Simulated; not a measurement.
Chalcopyrite AgAlSe2, treated with RPBE (plane waves, PAW).

Numerical settings: plane-wave cutoff 520 eV, 8×8×8 k mesh, Fermi–Dirac smearing 0.01 eV, no spin polarisation, scalar-relativistic PAW data made under PBE.

Equation-of-state points:

| V (Å³/atom) | E − E_lowest (meV/atom) | P (GPa) |
|---|---|---|
| 25.228 | 6.47 | 2.050 |
| 25.754 | 1.56 | 0.966 |
| 26.279 | 0.00 | 0.004 |
| 26.805 | 1.42 | -0.847 |
| 27.331 | 5.47 | -1.603 |

Question: Estimate the bulk modulus from the pressures at 25.754 and 26.805 Å³/atom, and compare it with a fit to all energies.

Answer: B = −V dP/dV. Between V = 25.754 and 26.805 Å³/atom, dP/dV = (-0.847 − (0.966))/(26.805 − 25.754) = -1.73 GPa per Å³/atom; at the midpoint 26.279 Å³/atom this gives B ≈ 45.3 GPa. The third-order Birch–Murnaghan fit gives V0 = 26.282 Å³/atom, B0 = 45.3 GPa, B′ = 4.9, which lies within 1 % of that estimate.

Shape and atoms are relaxed at each volume.

Note: the cell is over a tenth larger than the published one: the level's own overestimate first of all, though another phase or state, or a fault of the published cell, is possible; the bulk modulus comes from volumes at which shape and atoms were relaxed.

Static lattice: no zero-point or thermal effects.
